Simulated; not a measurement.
The input, for the program:

```yaml
crystal:
  periodic: [false, false, false]
  atoms:
    - {symbol: Li, position_ang: [0.000000, 0.000000, 0.000000]}
    - {symbol: Na, position_ang: [0.000000, 0.000000, 3.706000]}
basis:
  gaussian: {orbitals: aug-cc-pVTZ}
total_charge: -1
magnetization: {spin_polarized: true, initial_magnetization: 1}
hamiltonian: {xc: {name: B2PLYP}}
correlation: {electrons: outside_noble_gas}
```

```sh
$ dft run in.yaml --threads 1 --pin off --events-out ev --progress --plain --max-ram 2393MiB
```

Q: Roughly how long does this take on 1 thread of Arm Neoverse V1, shared host, and how much host memory?

A: 10 s wall and 0.21 GiB.

```
506 factors; integrals over basis functions are off by at most 8.6e-4 eV
mean field evaluation 1: about -4616.6692 eV, gradient 1.1e0 eV
mean field evaluation 2: about -4616.6699 eV, gradient 1.1e0 eV
mean field evaluation 4: about -4616.7729 eV, gradient 4.4e-1 eV
mean field evaluation 8: about -4616.8229 eV, gradient 6.0e-2 eV
mean field evaluation 16: about -4616.8232 eV, gradient 5.6e-4 eV
mean field evaluation 32: about -4616.8232 eV, gradient 1.7e-6 eV
mean field evaluation 64: about -4615.9713 eV, gradient 7.3e-1 eV
mean field -4616.82324420 eV, -169.6651248290 hartree, gradient 4.0e-6 eV, S^2 0.929425; 9 other end points of the search recorded, 0 dependent functions left out
6 core orbitals not correlated: weight in the atoms' cores, before any rotation towards them, 1.000 or more for the frozen orbitals, at most 0.000 for the correlated occupied ones
reference -4616.82334997 eV, -169.6651287160 hartree; 2, 1 occupied and 88, 89 virtual orbitals, 506 factors
second order -0.71683097 eV of doubles, -0.00000000 eV of singles
Total energy: -4617.01689433 eV, -169.6722413401 hartree
```
